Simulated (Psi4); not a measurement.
**doublet C2H2S+ at 5 levels**

We compute a comparison of 5 runs (U-revPBE/def2-SVPD, UBLYP/def2-SVPD, UM06-L/def2-SVPD, UPBE0/def2-SVPD, USVWN5/def2-SVPD) of doublet C2H2S+. 

The calculation is run with Psi4 1.11.

## (1) Starting point

C2H2S+ has 5 atoms, charge +1, and is taken as a doublet. As SMILES of the parent species, `C#CS`. The coordinates come from a PBE0-D4/def2-TZVP relaxation. That shape belongs to the parent species and isn't relaxed for this state.

Bond lengths: C1–C2 1.204 Å, C2–S3 1.679 Å, C1–H4 1.064 Å, S3–H5 1.346 Å. Angles: C1–C2–S3 175.2°, C2–C1–H4 179.3°, C2–S3–H5 96.7°.

## (2) Energy and forces at U-revPBE/def2-SVPD (run 1)

File job.py:

```python
import psi4

psi4.set_memory('1600 MB')
psi4.set_num_threads(1)
psi4.set_output_file('run.log', False)

mol = psi4.geometry("""
1 2
C     -1.196800    -0.342000     0.001900
C      0.000700    -0.223700     0.026100
S      1.678900    -0.197600     0.083400
H     -2.256800    -0.433400    -0.021800
H      1.823900     1.123100    -0.131000
symmetry c1
no_reorient
no_com
""")

psi4.set_options({
    'basis': 'def2-SVPD',
    'reference': 'uks',
    'puream': True,
    'e_convergence': 1e-09,
    'd_convergence': 1e-08,
    'scf_type': 'pk',
    'dft_radial_points': 99,
    'dft_spherical_points': 590,
    'maxiter': 100,
})

e, wfn = psi4.gradient('revpbe', return_wfn=True)
psi4.oeprop(wfn, 'DIPOLE', 'QUADRUPOLE', 'WIBERG_LOWDIN_INDICES', title='REVPBE')
print('gradient / Eh bohr^-1')
print(e.np.round(6))
print(f'energy = {wfn.energy():.10f} Eh')
```

On the command line:

```sh
python job.py
```

run.log:

```text
[...]
  Running in c1 symmetry.
[...]
  Nuclear repulsion =   78.999381575899974
[...]
  Multiplicity = 2
[...]
  Nalpha       = 15
  Nbeta        = 14
[...]
    Number of basis functions: 83
[...]
   @UKS iter   1:  -474.64282789696210    3.36972e-01   7.81072e-03 ADIIS/DIIS
[...]
   @UKS iter  16:  -474.92031515711403   -7.95808e-13   2.58999e-09 DIIS
[...]
   @S^2 Observed:                7.564118698E-01
[...]
  @UKS Final Energy:  -474.92031515711403
   => Energetics <=
    Nuclear Repulsion Energy =             78.9993815758999745
    One-Electron Energy =                -800.8164188426449073
    Two-Electron Energy =                 283.6748233281250577
    DFT Exchange-Correlation Energy =     -36.7781012184941858
    Empirical Dispersion Energy =           0.0000000000000000
    VV10 Nonlocal Energy =                  0.0000000000000000
    Total Energy =                       -474.9203151571140324
[...]
  -Total Gradient:
     Atom            X                  Y                   Z
    ------   -----------------  -----------------  -----------------
       1        0.066625797425     0.006709758881     0.001329007105
       2       -0.100547829428    -0.009222545445    -0.002156385010
       3        0.017126082661     0.017830361315    -0.002336117583
       4        0.018583213360     0.001886724265     0.000366656143
       5       -0.001786950000    -0.017204158629     0.002796827320
[...]
 Multipole Moments:
 ------------------------------------------------------------------------------------
     Multipole            Electronic (a.u.)      Nuclear  (a.u.)        Total (a.u.)
 ------------------------------------------------------------------------------------
 L = 1.  Multiply by 2.5417464519 to convert [e a0] to [Debye]
 Dipole X            :        -35.5344846           36.3827081            0.8482235
 Dipole Y            :         11.0714472          -11.0853224           -0.0138752
 Dipole Z            :         -2.5378873            2.5503744            0.0124870
 Magnitude           :                                                    0.8484289
 L = 2.  Multiply by 1.3450342976 to convert [e a0^2] to [Debye ang]
 Quadrupole XX       :       -225.1255757          221.8096397           -3.3159360
 Quadrupole XY       :          1.7186359            0.6192335            2.3378694
[...]
```

Standard output:

```text
gradient / Eh bohr^-1
[[ 0.066626  0.00671   0.001329]
 [-0.100548 -0.009223 -0.002156]
 [ 0.017126  0.01783  -0.002336]
 [ 0.018583  0.001887  0.000367]
 [-0.001787 -0.017204  0.002797]]
energy = -474.9203151571 Eh
```

Run time: 22 s. Hardware: 1 thread of Intel Xeon 6975P-C (Granite Rapids), shared host; peak memory 0.92 GiB.

## (3) Energy and gradient at UBLYP/def2-SVPD (run 2)

File calc.in:

```
memory 1600 MB

molecule {
  1 2
  C     -2.26162423    -0.64628633     0.00359048
  C      0.00132281    -0.42273173     0.04932185
  S      3.17266119    -0.37340988     0.15760316
  H     -4.26473392    -0.81900730    -0.04119603
  H      3.44667148     2.12235141    -0.24755412
  units au
  symmetry c1
}

set globals {
  basis                def2-SVPD
  reference            uks
  puream               true
  e_convergence        1e-09
  d_convergence        1e-08
  scf_type             pk
  dft_radial_points    99
  dft_spherical_points 590
  maxiter              100
}

E, wfn = gradient("blyp", return_wfn=True)
oeprop(wfn, "DIPOLE", "QUADRUPOLE", "WIBERG_LOWDIN_INDICES", title="BLYP")
print_variables()
```

On the command line:

```sh
psi4 calc.in calc.out -n 1
```

calc.out:

```text
[...]
  Running in c1 symmetry.
[...]
  Nuclear repulsion =   78.999381590977592
[...]
  Multiplicity = 2
[...]
  Nalpha       = 15
  Nbeta        = 14
[...]
    Number of basis functions: 83
[...]
   @UKS iter   1:  -474.67378929036215    3.61788e-01   8.26128e-03 ADIIS/DIIS
[...]
   @UKS iter  15:  -474.98363466991486   -1.98952e-12   8.10309e-09 DIIS
[...]
   @S^2 Observed:                7.548109051E-01
[...]
  @UKS Final Energy:  -474.98363466991486
   => Energetics <=
    Nuclear Repulsion Energy =             78.9993815909775918
    One-Electron Energy =                -800.8091970969139766
    Two-Electron Energy =                 283.6658765987244806
    DFT Exchange-Correlation Energy =     -36.8396957627029451
    Empirical Dispersion Energy =           0.0000000000000000
    VV10 Nonlocal Energy =                  0.0000000000000000
    Total Energy =                       -474.9836346699148635
[...]
  -Total Gradient:
     Atom            X                  Y                   Z
    ------   -----------------  -----------------  -----------------
       1        0.062094313934     0.006279284329     0.001234811763
       2       -0.090791865510    -0.008334390000    -0.001946522700
       3        0.013448937735     0.017648457301    -0.002440844785
       4        0.017407184667     0.001769489715     0.000342968314
       5       -0.002158622848    -0.017362776184     0.002809574911
[...]
 Multipole Moments:
 ------------------------------------------------------------------------------------
     Multipole            Electronic (a.u.)      Nuclear  (a.u.)        Total (a.u.)
 ------------------------------------------------------------------------------------
 L = 1.  Multiply by 2.5417464519 to convert [e a0] to [Debye]
 Dipole X            :          1.2263635           -1.6366175           -0.4102541
 Dipole Y            :         -0.6662938            1.0482953            0.3820015
 Dipole Z            :          0.1558527           -0.2344416           -0.0785889
 Magnitude           :                                                    0.5660475
 L = 2.  Multiply by 1.3450342976 to convert [e a0^2] to [Debye ang]
 Quadrupole XX       :       -181.8057237          177.7755419           -4.0301818
 Quadrupole XY       :        -11.8480344           14.0058464            2.1578120
[...]
```

It took 17 s on 1 thread of Intel Xeon 6975P-C (Granite Rapids), shared host; peak memory 0.92 GiB.

Runs 3 to 4 aren't shown in full; the table further down has their settings and results.

## (4) Energy and gradient at USVWN5/def2-SVPD (run 5)

File job.dat:

```
memory 1.6 GB

molecule {
  1 2
  C     -2.26162423    -0.64628633     0.00359048
  C      0.00132281    -0.42273173     0.04932185
  S      3.17266119    -0.37340988     0.15760316
  H     -4.26473392    -0.81900730    -0.04119603
  H      3.44667148     2.12235141    -0.24755412
  units bohr
  symmetry c1
  no_reorient
  no_com
}

set basis def2-SVPD
set reference uks
set puream true
set e_convergence 1e-09
set d_convergence 1e-08
set scf_type pk
set dft_radial_points 99
set dft_spherical_points 590
set maxiter 100

result, w = gradient('scf', dft_functional={"name": "SVWN5", "x_functionals": {"LDA_X": {}}, "c_functionals": {"LDA_C_VWN": {}}}, return_wfn=True)
oeprop(w, 'DIPOLE', 'MULLIKEN_CHARGES', 'LOWDIN_CHARGES')
```

On the command line:

```sh
psi4 -i job.dat -o job.out -n 1
```

job.out:

```text
[...]
  Running in c1 symmetry.
[...]
  Nuclear repulsion =   78.999381590977592
[...]
  Multiplicity = 2
[...]
  Nalpha       = 15
  Nbeta        = 14
[...]
    Number of basis functions: 83
[...]
   @UKS iter   1:  -472.61069046814117    3.95453e-01   8.18672e-03 DIIS/ADIIS
[...]
   @UKS iter  14:  -472.91207041049779   -4.54747e-13   7.58371e-09 DIIS
[...]
   @S^2 Observed:                7.528617459E-01
[...]
  @UKS Final Energy:  -472.91207041049779
   => Energetics <=
    Nuclear Repulsion Energy =             78.9993815909775918
    One-Electron Energy =                -800.7065752637115565
    Two-Electron Energy =                 283.5234359771412755
    DFT Exchange-Correlation Energy =     -34.7283127149051083
    Empirical Dispersion Energy =           0.0000000000000000
    VV10 Nonlocal Energy =                  0.0000000000000000
    Total Energy =                       -472.9120704104977904
[...]
  -Total Gradient:
     Atom            X                  Y                   Z
    ------   -----------------  -----------------  -----------------
       1        0.049077106793     0.004833176598     0.000998141037
       2       -0.098319686812    -0.008512712633    -0.002194017009
       3        0.027858104880     0.020756306644    -0.002428649707
       4        0.022607952298     0.002298246937     0.000445835606
       5       -0.001223264072    -0.019374953429     0.003178687180
[...]
 Multipole Moments:
 ------------------------------------------------------------------------------------
     Multipole            Electronic (a.u.)      Nuclear  (a.u.)        Total (a.u.)
 ------------------------------------------------------------------------------------
 L = 1.  Multiply by 2.5417464519 to convert [e a0] to [Debye]
 Dipole X            :        -35.5139474           36.3827081            0.8687607
 Dipole Y            :         11.0990298          -11.0853223            0.0137074
 Dipole Z            :         -2.5417227            2.5503744            0.0086517
 Magnitude           :                                                    0.8689119
[...]
```

Wall time 13 s (1 thread of Intel Xeon 6975P-C (Granite Rapids), shared host); peak memory 0.46 GiB.

## (5) All runs side by side

| run | level | energy (Eh) | HOMO energy (eV) | LUMO energy (eV) | ⟨S²⟩ | wall time |
| --- | --- | --- | --- | --- | --- | --- |
| 1 | U-revPBE/def2-SVPD | -474.920315 | -13.76 | -12.55 | 0.756 | 22 s |
| 2 | UBLYP/def2-SVPD | -474.983635 | -13.56 | -12.49 | 0.755 | 17 s |
| 3 | UM06-L/def2-SVPD | -474.993191 | -14.03 | -12.57 | 0.758 | 35 s |
| 4 | UPBE0/def2-SVPD | -474.766792 | -15.10 | -11.68 | 0.766 | 19 s |
| 5 | USVWN5/def2-SVPD | -472.912070 | -13.81 | -12.96 | 0.753 | 13 s |

## (6) What came out

```
                                 quantity          value
                      run 5: total energy  -472.91207 Eh
run 5: HOMO energy (highest over α and β)      -13.81 eV
 run 5: LUMO energy (lowest over α and β)      -12.96 eV
                              run 5: ⟨S²⟩          0.753
          run 5: largest force on an atom     5.076 eV/Å
```

What this shows: Totals of different functionals can't be ranked against each other. All runs together took 1.8 min, the longest 35 s.
